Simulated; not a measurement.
Two isomers of C4H5F: A = `CC1=CC1F`, B = `C=C=CCF`.

Gas-phase electronic energies from the program, PBE0-D4/def2-TZVP geometries. CCSD(T)/CBS is the MP2 limit (def2-TZVPP, def2-QZVPP) plus CCSD(T) − MP2 in def2-TZVPP, frozen cores. Functionals use def2-TZVPP. B3LYP here is the variant with VWN-RPA as its local correlation; programs differ in this. One conformer a species, not always the lowest.

Problem. Which is lower in electronic energy at CCSD(T)/CBS, and by how much? (An estimate is asked.)

Solution. The program gave: B, by 8.9 kcal/mol.

Problem. Give E(B) − E(A) in kcal/mol with r2SCAN-D4, MP2/def2-TZVPP, LDA (SPW92), B2PLYP, B3LYP-D4, PBE-D4, CCSD/def2-TZVPP. (Estimate.)

Solution. The calculation gave: r2SCAN-D4 -7.9, MP2/def2-TZVPP -5.7, LDA (SPW92) -4.2, B2PLYP -10.0, B3LYP-D4 -11.3, PBE-D4 -7.2, CCSD/def2-TZVPP -9.5. None reverses the order clearly.

Problem. Does the order hold for the free energy at 298.15 K (harmonic terms from PBE0-D4)? (An estimate is asked.)

Solution. The program gave: Yes: G(B) − G(A) = -9.2 kcal/mol, for one conformer each.

Largest T1 diagnostic: 0.012.

At CCSD(T), def2-SVP lies +1.6 kcal/mol from the extrapolated value and def2-TZVPP −0.7 kcal/mol. From BLYP to BHLYP (50 % exact exchange), in def2-TZVPP and without D4, E(B) − E(A) moves by +3.0 kcal/mol.

Wall-clock times of runs on species here (10 atoms): PBE-D4/def2-TZVPP single point (2 runs), 1.9 to 2.6 s each; r2SCAN-D4/def2-TZVPP single point (2 runs), 3.5 to 5.5 s each; MP2/def2-QZVPP single point (2 runs), 19 to 24 s each; PBE0-D4/def2-TZVP vibrational analysis (2 runs), 1.7 to 2.4 min each. They ran on 2 to 4 threads of Arm Neoverse V2 (where recorded). Some hosts were shared, and the program was a development build.
